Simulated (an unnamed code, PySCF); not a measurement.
Wanted: the gas-phase enthalpy of formation of C=CO at 298 K. Reaction (SMILES): C=CO + C (CH4) → C=C (C2H4) [ethene] + CO (CH4O); bond separation energy.

Each molecule is optimised on its own at B3LYP-D3(BJ)/def2-TZVP (unnamed code), one conformer each, not searched for the lowest. Cores are frozen in the correlated levels unless marked. Open shells are spin-unrestricted. Spin-orbit coupling is left out. No relativistic terms. CBS marks a two-point X^-3 extrapolation of the correlation energy; Hartree-Fock from the larger set. The bracket is a focal-point correction in the basis named. Thermal terms are rigid-rotor harmonic-oscillator values from B3LYP-D3(BJ) frequencies (PySCF) at 298.15 K and 1 atm. 1 Eh = 627.5095 kcal/mol. PBE is always shown; the other two functionals were drawn at random. The atomisation route leaves out scalar relativity and anharmonic zero-point terms, the atoms' spin-orbit terms, and in the frozen-core level the core correlation. Atomic data: G2/97 table in ASE.

Tabulated enthalpies of formation of the partners: C (CH4) -17.8 kcal/mol, ATcT 1.112; C=C (C2H4) 12.6 kcal/mol, ATcT 1.112; CO (CH4O) -48.0 kcal/mol, ATcT 1.112.

```csv
level,computed ΔH of the reaction (kcal/mol),ΔHf by atomisation and measured atoms (kcal/mol)
PBE/def2-TZVPD (unnamed code),13.0,-44.7
r2SCAN-D4/def2-TZVPD (unnamed code + dftd4),13.4,-28.7
wB97M-V/def2-TZVPD (unnamed code),11.5,-28.5
"RI-MP2/CBS(aug-cc-pVTZ,aug-cc-pVQZ)+[CCSD(T)-MP2]/aug-cc-pVTZ (unnamed code)",10.6,-28.2
```

Problem. Derive ΔHf from the reaction at each level, and compare how far the levels part by the two routes.

Solution. 
The partners sum to -17.6 kcal/mol (products minus other reactants), so ΔHf = (-17.6 - ΔH):
- PBE/def2-TZVPD: -30.6
- r2SCAN-D4/def2-TZVPD: -31.0
- wB97M-V/def2-TZVPD: -29.1
- RI-MP2/CBS(aug-cc-pVTZ,aug-cc-pVQZ)+[CCSD(T)-MP2]/aug-cc-pVTZ: -28.2
All levels span 2.8 kcal/mol by the reaction and 16.5 by atomisation; without PBE they span 2.8 and 0.5. The target has no sound value in the tables used.
